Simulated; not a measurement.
C₃H₆S, SMILES `CCC=S` at its PBE0-D4/def2-TZVP geometry, where that method's forces vanish. Total charge 0; spin multiplicity 1.

| atom | x (Å) | y (Å) | z (Å) |
| --- | --- | --- | --- |
| C1 | -0.2585 | -0.4696 | -1.0568 |
| C2 | -0.1399 | -0.3711 | 0.4630 |
| C3 | 0.3881 | 0.9534 | 0.8828 |
| S4 | 1.7389 | 1.2242 | 1.7124 |
| H5 | 0.7237 | -0.3912 | -1.5269 |
| H6 | -0.6983 | -1.4264 | -1.3434 |
| H7 | -0.8905 | 0.3254 | -1.4599 |
| H8 | 0.4963 | -1.1629 | 0.8617 |
| H9 | -1.1389 | -0.4865 | 0.9052 |
| H10 | -0.2209 | 1.8048 | 0.5618 |

Problem. For each bond, give half the difference of the two atoms' forces along it (eV/Å; positive pushes the atoms apart) under PBE-D4, r2SCAN-D4, B3LYP-D4, ωB97M-V in def2-TZVPP. (Estimate.)

Solution. Computed: 
```csv
bond,length (Å),PBE-D4,r2SCAN-D4,B3LYP-D4,ωB97M-V
C1–C2,1.528,0.04,0.16,0.20,0.14
C1–H5,1.092,0.11,-0.04,-0.07,-0.07
C1–H6,1.091,0.09,-0.04,-0.08,-0.08
C1–H7,1.093,0.10,-0.05,-0.06,-0.06
C2–C3,1.486,-0.13,-0.03,0.08,0.26
C2–H8,1.091,0.11,-0.05,-0.09,-0.11
C2–H9,1.098,0.12,-0.03,-0.10,-0.14
C3–S4,1.608,0.48,0.24,0.20,-0.15
C3–H10,1.095,0.07,-0.05,-0.16,-0.12
```

B3LYP here is the variant with VWN-RPA as its local correlation; programs differ in this.

Wall-clock times of runs on this molecule (10 atoms): PBE-D4/def2-TZVPP single point, 2.6 s; B3LYP-D4/def2-TZVPP single point, 4.5 s; wB97M-V/def2-TZVPP single point, 11 s; PBE0-D4/def2-TZVP vibrational analysis, 2.3 min. They ran on 2 threads of AMD EPYC 7B13. The hosts were shared with other jobs. The program was a development build.
